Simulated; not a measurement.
Rock-salt InTe (high-pressure phase)

The numbers are results of r²SCAN+rVV10 (PAW), not measurements.

Numerical settings: plane-wave cutoff 560 eV, 16×16×16 k mesh, Fermi–Dirac smearing 0.05 eV, scalar-relativistic PAW data made under PBE.

Cell (relaxed at this level):

```
InTe
1.0
    0.00000     3.09671     3.09671
    3.09671     0.00000     3.09671
    3.09671     3.09671     0.00000
In Te
1 1
Direct
  0.00000   0.00000   0.00000
  0.50000   0.50000   0.50000
```

```
Item              Value
--------  -------------
band gap  zero (no gap)
```

Spin–orbit coupling is not included; it can open a gap where bands touch, and shift volumes and moduli.

The computed numbers hold no vibrational or temperature effects.

Cost on a shared machine: very roughly 80 core-seconds.

The program is a code for electronic structure.
